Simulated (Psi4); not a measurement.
# HNO2 (nitrous acid): TPSS/def2-TZVP

What is the vertical ionisation energy of HNO2 (nitrous acid) at TPSS/def2-TZVP? Input form: a Python script.

Program for the calculation: Psi4 1.11.

## (1) The structure to begin with

HNO2: 4 atoms, total charge 0, spin state singlet. As SMILES, `O=NO`. Geometry: relaxed at PBE0-D4/def2-TZVP.

Bond lengths: O1–N2 1.162 Å, N2–O3 1.397 Å, O3–H4 0.967 Å. Angles: O1–N2–O3 111.2°, N2–O3–H4 102.9°.

## (2) A single-point energy at TPSS/def2-TZVP

calc.py reads:

```python
import psi4

psi4.set_memory('2200 MB')
psi4.set_num_threads(1)
psi4.set_output_file('output.dat', False)

m = psi4.geometry("""
0 1
O
N 1 1.161832
O 2 1.397344 1 111.21317
H 3 0.966964 2 102.94714 1 -179.99954
symmetry c1
""")

psi4.set_options({
    'basis': 'def2-TZVP',
    'puream': True,
    'e_convergence': 1e-09,
    'd_convergence': 1e-08,
    'scf_type': 'pk',
    'dft_radial_points': 99,
    'dft_spherical_points': 590,
})

E, wfn = psi4.energy("tpss", molecule=m, return_wfn=True)
print(f'tpss energy: {E:.10f} Eh')
for k, v in sorted(psi4.core.scalar_variables().items()):
    print(f'{k:45s} {v:18.10f}')
```

On the command line:

```console
$ python calc.py
```

output.dat:

```text
[...]
  Running in c1 symmetry.
[...]
  Nuclear repulsion =   70.553842733115431
[...]
  Multiplicity = 1
[...]
  Nalpha       = 12
  Nbeta        = 12
[...]
    Number of basis functions: 99
[...]
   @RKS iter   1:  -205.68266749307745   -1.59421e-01   6.70816e-03 DIIS/ADIIS
[...]
   @RKS iter  11:  -205.82704244881148   -3.09797e-12   5.35642e-09 DIIS
[...]
    Orbital Energies [Eh]
    ---------------------
    Doubly Occupied:
       1A    -18.959173     2A    -18.956616     3A    -14.273878
       4A     -1.164458     5A     -1.002846     6A     -0.638942
       7A     -0.524738     8A     -0.471208     9A     -0.464529
      10A     -0.374207    11A     -0.318617    12A     -0.240014
[...]
  @RKS Final Energy:  -205.82704244881148
   => Energetics <=
    Nuclear Repulsion Energy =             70.5538427331154310
    One-Electron Energy =                -421.2829127831907954
    Two-Electron Energy =                 169.3016604948945201
    DFT Exchange-Correlation Energy =     -24.3996328936306242
    Empirical Dispersion Energy =           0.0000000000000000
    VV10 Nonlocal Energy =                  0.0000000000000000
    Total Energy =                       -205.8270424488114827
[...]
 Multipole Moments:
 ------------------------------------------------------------------------------------
     Multipole            Electronic (a.u.)      Nuclear  (a.u.)        Total (a.u.)
 ------------------------------------------------------------------------------------
 L = 1.  Multiply by 2.5417464519 to convert [e a0] to [Debye]
 Dipole X            :          0.0000021           -0.0000069           -0.0000048
 Dipole Y            :          0.5653940           -0.6550151           -0.0896211
 Dipole Z            :         -0.7107050            1.5491681            0.8384631
 Magnitude           :                                                    0.8432391
[...]
```

Standard output:

```text
tpss energy: -205.8270424488 Eh
CURRENT ENERGY                                   -205.8270424488
CURRENT REFERENCE ENERGY                         -205.8270424488
DD SOLVATION ENERGY                                 0.0000000000
DFT FUNCTIONAL TOTAL ENERGY                      -205.8270424488
DFT TOTAL ENERGY                                 -205.8270424488
DFT VV10 ENERGY                                     0.0000000000
DFT XC ENERGY                                     -24.3996328936
GRID ELECTRONS ALPHA                               11.9999999944
GRID ELECTRONS BETA                                11.9999999944
GRID ELECTRONS TOTAL                               23.9999999888
NUCLEAR REPULSION ENERGY                           70.5538427331
ONE-ELECTRON ENERGY                              -421.2829127832
PCM POLARIZATION ENERGY                             0.0000000000
PE ENERGY                                           0.0000000000
SCF ITERATION ENERGY                             -205.8270424488
SCF ITERATIONS                                     11.0000000000
SCF TOTAL ENERGY                                 -205.8270424488
TWO-ELECTRON ENERGY                               169.3016604949
XC GRID RADIAL POINTS                              99.0000000000
XC GRID SPHERICAL POINTS                          590.0000000000
XC GRID TOTAL POINTS                           225159.0000000000
```

It took 14 s on 1 thread of AMD EPYC 9R45 (Zen 5), shared host; peak memory 1.1 GiB.

## (3) The doublet cation at the same level

hno2.xyz reads:

```xyz
4
HNO2
O      0.413650     0.047230     1.437260
N      0.320150    -0.419400     0.377370
O     -0.362650     0.434660    -0.492650
H     -0.371140    -0.062490    -1.321980
```

run.py reads:

```python
import psi4

psi4.set_memory(2200000000)
psi4.set_num_threads(1)
psi4.set_output_file('output.dat', False)

with open('hno2.xyz') as f:
    atoms = ''.join(f.readlines()[2:])
m = psi4.geometry('1 2\n' + atoms + 'symmetry c1\nno_reorient\nno_com')

psi4.set_options({
    'basis': 'def2-TZVP',
    'reference': 'uks',
    'puream': True,
    'e_convergence': 1e-09,
    'd_convergence': 1e-08,
    'scf_type': 'pk',
    'dft_radial_points': 99,
    'dft_spherical_points': 590,
    'maxiter': 100,
})

result, w = psi4.energy("tpss", molecule=m, return_wfn=True)
psi4.oeprop(w, "MULLIKEN_CHARGES", "MAYER_INDICES", "QUADRUPOLE")
print('E =', round(result, 9))
```

On the command line:

```console
$ python run.py
```

output.dat, cut to the lines that bear on the results:

```text
[...]
  Running in c1 symmetry.
[...]
  Nuclear repulsion =   70.553867106049779
[...]
  Multiplicity = 2
[...]
  Nalpha       = 12
  Nbeta        = 11
[...]
    Number of basis functions: 99
[...]
   @UKS iter   1:  -205.35221829049050    1.71030e-01   4.83034e-03 ADIIS/DIIS
[...]
   @UKS iter  14:  -205.42790370243137   -2.01794e-12   2.79400e-09 DIIS
[...]
   @S^2 Observed:                7.548261810E-01
[...]
  @UKS Final Energy:  -205.42790370243137
   => Energetics <=
    Nuclear Repulsion Energy =             70.5538671060497791
    One-Electron Energy =                -412.6812902554412403
    Two-Electron Energy =                 160.6934594894620147
    DFT Exchange-Correlation Energy =     -23.9939400425019222
    Empirical Dispersion Energy =           0.0000000000000000
    VV10 Nonlocal Energy =                  0.0000000000000000
    Total Energy =                       -205.4279037024313652
[...]
 Multipole Moments:
 ------------------------------------------------------------------------------------
     Multipole            Electronic (a.u.)      Nuclear  (a.u.)        Total (a.u.)
 ------------------------------------------------------------------------------------
 L = 1.  Multiply by 2.5417464519 to convert [e a0] to [Debye]
 Dipole X            :         -4.1673013            4.3046260            0.1373247
 Dipole Y            :         -1.9524005            1.6191740           -0.3332265
 Dipole Z            :        -16.8594389           16.7741351           -0.0853039
 Magnitude           :                                                    0.3703710
 L = 2.  Multiply by 1.3450342976 to convert [e a0^2] to [Debye ang]
 Quadrupole XX       :        -21.6085580           11.6994791           -9.9090789
 Quadrupole XY       :          7.1701917           -7.2187144           -0.0485227
[...]
  Mulliken Charges: (a.u.)
   Center  Symbol    Alpha    Beta     Spin     Total
       1     O     4.16032  3.63911  0.52121  0.20057
       2     N     3.40433  3.16797  0.23636  0.42770
       3     O     4.14213  3.89474  0.24739 -0.03686
       4     H     0.29322  0.29818 -0.00496  0.40859
   Total alpha = 12.00000, Total beta = 11.00000, Total charge =  1.00000
  Mayer Bond Indices:
  Total Bond Index:
  Irrep: 1 Size: 4 x 4
[...]
```

The script printed:

```text
E = -205.427903702
```

It took 29 s on 1 thread of AMD EPYC 9R45 (Zen 5), shared host; peak memory 1.1 GiB.

## (4) Outcome

At TPSS/def2-TZVP:

| quantity | value |
| --- | --- |
| singlet HNO2: total energy | -205.82704 Eh |
| singlet HNO2: dipole moment | 2.14 D |
| singlet HNO2: HOMO energy | -6.53 eV |
| singlet HNO2: LUMO energy | -3.16 eV |
| singlet HNO2: HOMO–LUMO gap | 3.37 eV |
| doublet cation: total energy | -205.42790 Eh |
| doublet cation: HOMO energy (highest over α and β) | -17.18 eV |
| doublet cation: LUMO energy (lowest over α and β) | -15.24 eV |
| doublet cation: ⟨S²⟩ | 0.755 |
| vertical ionisation energy (to the doublet cation) | 10.861 eV |

**Reading.** Removing an electron at fixed nuclei costs 10.86 eV (1048 kJ/mol). −ε(HOMO) before ionisation, 6.53 eV, is 4.33 eV below this ionisation energy. Mulliken charges (doublet cation) run from -0.04 on O3 to +0.43 on N2; they depend strongly on the basis.
